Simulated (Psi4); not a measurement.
# A workflow on C4H4N2 (succinonitrile)

Aim: a structure relaxation (PBEh-3c/def2-mSVP), then the harmonic vibrations of C4H4N2 (succinonitrile). 

The calculation is run with Psi4 1.11.

### 1 The structure to begin with

C4H4N2 has 10 atoms, charge 0, and is taken as a singlet. SMILES: `N#CCCC#N`. All atoms were displaced at random from a relaxed shape. The run starts from this shape.

Bond lengths: N1–C2 0.960 Å, C2–C3 1.527 Å, C3–C4 1.618 Å, C4–C5 1.380 Å, C5–N6 1.156 Å, C3–H7 1.092 Å, C3–H8 1.204 Å, C4–H9 1.013 Å, C4–H10 1.081 Å. Some angles: N1–C2–C3 175.8°, C2–C3–C4 114.8°, C3–C4–C5 112.3°, C4–C5–N6 176.5°, C2–C3–H7 114.4°, C2–C3–H8 111.5°, C4–C3–H7 107.2°, C4–C3–H8 105.0°, C3–C4–H9 100.9°, C3–C4–H10 102.6°.

### 2 A structure relaxation at PBEh-3c/def2-mSVP (density fitting) (run 1)

File run.py:

```python
import psi4

psi4.set_memory(1600000000)
psi4.set_num_threads(1)
psi4.set_output_file('run.log', False)

m = psi4.geometry("""
0 1
N     -1.518615    -2.053667     1.417056
C     -1.177203    -1.241375     1.035003
C     -0.700452     0.030971     0.339014
C      0.734595    -0.095433    -0.396735
C      1.148671     1.101082    -0.945354
N      1.523876     2.066735    -1.458084
H     -1.403068     0.435207    -0.392736
H     -0.571089     0.939470     1.118808
H      0.585402    -0.918916    -0.967429
H      1.369051    -0.482652     0.387895
symmetry c1
""")

psi4.set_options(dict(geom_maxiter=60))

E = psi4.optimize("PBEH-3C")
print(f'PBEH-3C energy: {E:.10f} Eh')
print(m.to_string(dtype='xyz', units='Angstrom'))
```

On the command line:

```console
$ python run.py
```

run.log:

```text
WARNING  [psi4.optking:38] Some dependencies such as QCElemental have not yet finished migration to pydantic v2. If issues are encountered please downgrade pydantic or upgrade QCElemental as app [...]
    			-----------------------------------------
[...]
  Running in c1 symmetry.
[...]
  Nuclear repulsion =  182.666280205325563
[...]
  Multiplicity = 1
[...]
  Nalpha       = 21
  Nbeta        = 21
[...]
    Number of basis functions: 98
[...]
   @DF-RKS iter   0:  -263.66872162858965   -2.63669e+02   2.61362e-03
[...]
   @DF-RKS iter   8:  -263.70619073592820   -8.52651e-13   3.51987e-09 DIIS
[...]
    Orbital Energies [Eh]
    ---------------------
    Doubly Occupied:
       1A    -14.663260     2A    -14.663243     3A    -10.526492
       4A    -10.526280     5A    -10.509292     6A    -10.509241
       7A     -1.036870     8A     -1.030608     9A     -0.949268
      10A     -0.823935    11A     -0.638208    12A     -0.595801
      13A     -0.580336    14A     -0.525921    15A     -0.502173
      16A     -0.448474    17A     -0.441906    18A     -0.416155
      19A     -0.403332    20A     -0.400270    21A     -0.396405
[...]
  @DF-RKS Final Energy:  -263.70619073592820
   => Energetics <=
    Nuclear Repulsion Energy =            179.9012656283035483
    One-Electron Energy =                -710.8643150187322135
    Two-Electron Energy =                 288.7451676339074993
    DFT Exchange-Correlation Energy =     -21.4955921131232444
    Empirical Dispersion Energy =           0.0072831337161396
    VV10 Nonlocal Energy =                  0.0000000000000000
    Total Energy =                       -263.7061907359282031
[...]
 Multipole Moments:
 ------------------------------------------------------------------------------------
     Multipole            Electronic (a.u.)      Nuclear  (a.u.)        Total (a.u.)
 ------------------------------------------------------------------------------------
 L = 1.  Multiply by 2.5417464519 to convert [e a0] to [Debye]
 Dipole X            :         -0.0005868            0.0017274            0.0011406
 Dipole Y            :         -0.0001727            0.0004666            0.0002939
 Dipole Z            :         -0.0003666            0.0017748            0.0014081
 Magnitude           :                                                    0.0018358
[...]
  -Total Gradient:
     Atom            X                  Y                   Z
    ------   -----------------  -----------------  -----------------
       1       -0.000044338807     0.000038996670    -0.000066785624
       2        0.000092344880    -0.000055727911     0.000100478331
       3       -0.000043945948     0.000001585783    -0.000030556057
       4       -0.000002960060    -0.000074948179    -0.000013470915
       5       -0.000013967025     0.000083515331     0.000045726132
       6        0.000007453471    -0.000021201006    -0.000034573728
       7       -0.000005435310    -0.000006503134     0.000000247592
       8        0.000003814350     0.000001828710    -0.000001057512
       9        0.000002982117     0.000021535003     0.000000624770
      10        0.000003661668     0.000010691712    -0.000001105093
[...]
    Final optimized geometry and variables:
    Molecular point group: c1
    Full point group: C1
    Geometry (in Angstrom), charge = 0, multiplicity = 1:
    N           -1.523015976386    -2.080481350556     1.457946092730
    C           -1.159443436088    -1.107248646213     0.967268580223
    C           -0.680554109313     0.113525492853     0.336634097767
    C            0.681403733804    -0.113386269624    -0.335601737832
    C            1.159919663649     1.107463022375    -0.966513715175
    N            1.521747444047     2.080142583626    -1.459613544994
    H           -1.416565726671     0.445047624844    -0.397041748958
    H           -0.606212451667     0.896942233943     1.092029520970
    H            0.607169029345    -0.896631459259    -1.091148403683
    H            1.417447888383    -0.444861700519     0.398048615802
[...]
```

The script printed:

```text
Optimizer: Optimization complete!
PBEH-3C energy: -263.7061907359 Eh
10
0 1 C4H4N2
N                    -1.523015976386    -2.080481350556     1.457946092730
C                    -1.159443436088    -1.107248646213     0.967268580223
C                    -0.680554109313     0.113525492853     0.336634097767
C                     0.681403733804    -0.113386269624    -0.335601737832
C                     1.159919663649     1.107463022375    -0.966513715175
N                     1.521747444047     2.080142583626    -1.459613544994
H                    -1.416565726671     0.445047624844    -0.397041748958
H                    -0.606212451667     0.896942233943     1.092029520970
H                     0.607169029345    -0.896631459259    -1.091148403683
H                     1.417447888383    -0.444861700519     0.398048615802
```

Run time: 50 s. Hardware: 1 thread of Intel Xeon 6975P-C (Granite Rapids), shared host; peak memory 0.82 GiB.

Step by step:

| step | energy from the first frame kept (eV) | largest force (eV/Å) |
| --- | --- | --- |
| 0 | 0.0000 | 49.6103 |
| 1 | -3.6501 | 15.9624 |
| 2 | -4.3613 | 5.4689 |
| 3 | -4.4743 | 2.2283 |
| 4 | -4.4907 | 0.9687 |
| 5 | -4.4937 | 0.4537 |
| 6 | -4.4945 | 0.1323 |
| 7 | -4.4945 | 0.0228 |
| 8 | -4.4946 | 0.0076 |

After the run. Bond lengths: N1–C2 1.149 Å, C2–C3 1.455 Å, C3–C4 1.536 Å, C4–C5 1.455 Å, C5–N6 1.149 Å, C3–H7 1.091 Å, C3–H8 1.091 Å, C4–H9 1.091 Å, C4–H10 1.091 Å. Some angles: N1–C2–C3 179.1°, C2–C3–C4 111.0°, C3–C4–C5 110.9°, C4–C5–N6 179.1°, C2–C3–H7 108.9°, C2–C3–H8 109.0°, C4–C3–H7 110.4°, C4–C3–H8 110.4°, C3–C4–H9 110.4°, C3–C4–H10 110.4°.

### 3 The harmonic vibrations at PBEh-3c/def2-mSVP (density fitting) (run 2)

File input.dat:

```
memory 1600 mb

molecule {
  0 1
  N     -1.521502    -2.109233     1.457400
  C     -1.157930    -1.136000     0.966723
  C     -0.679041     0.084774     0.336088
  C      0.682917    -0.142137    -0.336148
  C      1.161433     1.078712    -0.967060
  N      1.523261     2.051391    -1.460160
  H     -1.415052     0.416296    -0.397588
  H     -0.604699     0.868191     1.091484
  H      0.608683    -0.925383    -1.091694
  H      1.418961    -0.473613     0.397503
}

set t 298.15
set rotational_symmetry_number 2

e_tot, wfn = freq("pbeh-3c", return_wfn=True)
```

On the command line:

```console
$ psi4 input.dat output.dat -n 1
```

output.dat:

```text
[...]
  Running in c1 symmetry.
[...]
  Nuclear repulsion =  179.901268648421194
[...]
  Multiplicity = 1
[...]
  Nalpha       = 21
  Nbeta        = 21
[...]
    Number of basis functions: 98
[...]
   @DF-RKS iter   1:  -263.49171329919665   -8.17289e-01   6.68261e-03 DIIS/ADIIS
[...]
   @DF-RKS iter  11:  -263.70618810910838   -2.85922e-11   6.01891e-09 DIIS
[...]
    Orbital Energies [Eh]
    ---------------------
    Doubly Occupied:
       1A    -14.663266     2A    -14.663247     3A    -10.526423
       4A    -10.526101     5A    -10.509297     6A    -10.509245
       7A     -1.036881     8A     -1.030613     9A     -0.949338
      10A     -0.824043    11A     -0.638382    12A     -0.595852
      13A     -0.580348    14A     -0.526091    15A     -0.502232
      16A     -0.448478    17A     -0.441917    18A     -0.416170
      19A     -0.403341    20A     -0.400288    21A     -0.396423
[...]
  @DF-RKS Final Energy:  -263.70618810910838
   => Energetics <=
    Nuclear Repulsion Energy =            179.9115464465534728
    One-Electron Energy =                -710.8835032128743023
    Two-Electron Energy =                 288.7546063110687555
    DFT Exchange-Correlation Energy =     -21.4961220824911834
    Empirical Dispersion Energy =           0.0072844286348390
    VV10 Nonlocal Energy =                  0.0000000000000000
    Total Energy =                       -263.7061881091083819
[...]
 Multipole Moments:
 ------------------------------------------------------------------------------------
     Multipole            Electronic (a.u.)      Nuclear  (a.u.)        Total (a.u.)
 ------------------------------------------------------------------------------------
 L = 1.  Multiply by 2.5417464519 to convert [e a0] to [Debye]
 Dipole X            :         -0.0003979            0.0017278            0.0013299
 Dipole Y            :         -0.0004122            0.0004663            0.0000541
 Dipole Z            :         -0.0004126            0.0017762            0.0013636
 Magnitude           :                                                    0.0019055
[...]
  -Total Gradient:
     Atom            X                  Y                   Z
    ------   -----------------  -----------------  -----------------
       1       -0.000044162571     0.000040895993    -0.000065938936
       2        0.000092188674    -0.000057933387     0.000095198039
       3       -0.000092293630    -0.000010474854    -0.000110737342
       4        0.000406156348    -0.000768357722    -0.000037340954
       5        0.000012011556     0.000110605957     0.000144824553
       6        0.000008490284    -0.000017223339    -0.000052510859
       7       -0.000019031069    -0.000002859947     0.000007698546
       8        0.000015369766     0.000002892789    -0.000004026370
       9        0.000099521080     0.000522056965     0.000756718710
      10       -0.000478567590     0.000180227326    -0.000734256555
[...]
  ==> Harmonic Vibrational Analysis <==
[...]
  Freq [cm^-1]                 83.8323             137.8427            235.2451
[...]
  IR activ [km/mol]            21.3265             22.3838              0.0000
[...]
  Freq [cm^-1]                 386.1107            427.3264            539.9701
[...]
  IR activ [km/mol]             0.0001              0.0005              0.0000
[...]
  Freq [cm^-1]                1256.4756           1341.4147           1364.3351
[...]
  IR activ [km/mol]             0.0343              1.4659              0.0000
[...]
  Freq [cm^-1]                1445.4369           1518.7219           1521.2026
[...]
  IR activ [km/mol]             0.0000              0.0004             19.6803
[...]
  Freq [cm^-1]                2474.7408           2476.1121           3141.6351
[...]
  IR activ [km/mol]             0.0272             11.7662              0.0001
[...]
  Freq [cm^-1]                3149.4147           3189.6661           3206.6234
[...]
  IR activ [km/mol]             0.7147              0.0000              0.2336
[...]
  Total E_0, Enthalpy at 0 [K]                                                         -263.63014541 [Eh]
[...]
  Total H, Enthalpy at  298.15 [K]                                                     -263.62318387 [Eh]
[...]
  Total G, Gibbs energy at  298.15 [K]                                                 -263.65926621 [Eh]
[...]
```

The script printed:

```text
Warning: used thermodynamics relations inappropriate for low-frequency modes: ['83.8323' '137.8427' '235.2451' '386.1107' '427.3264' '539.9701'
 '556.4123']
```

It took 5.4 min on 1 thread of Intel Xeon 6975P-C (Granite Rapids), shared host; peak memory 0.8 GiB.

### 4 Results

| quantity | value |
| --- | --- |
| run 1, PBEh-3c/def2-mSVP: total energy at the end | -263.70619 Eh |
| run 1, PBEh-3c/def2-mSVP: dipole moment | 0.00 D |
| run 1, PBEh-3c/def2-mSVP: HOMO energy | -10.79 eV |
| run 1, PBEh-3c/def2-mSVP: LUMO energy | 0.82 eV |
| run 1, PBEh-3c/def2-mSVP: HOMO–LUMO gap | 11.61 eV |
| run 2, PBEh-3c/def2-mSVP: lowest harmonic wavenumber | 84 cm⁻¹ |
| run 2, PBEh-3c/def2-mSVP: highest harmonic wavenumber | 3207 cm⁻¹ |
| run 2, PBEh-3c/def2-mSVP: zero-point energy | 199.7 kJ/mol |
| run 2, PBEh-3c/def2-mSVP: ideal-gas entropy at 298.15 K (symmetry number 2 as used) | 75.9 cal/(mol K) |

**Reading.** The optimisation (run 1, PBEh-3c/def2-mSVP) took 9 steps and changed the energy by -4.495 eV. All 24 modes (run 2, PBEh-3c/def2-mSVP) are real, so the shape is a minimum at this level.
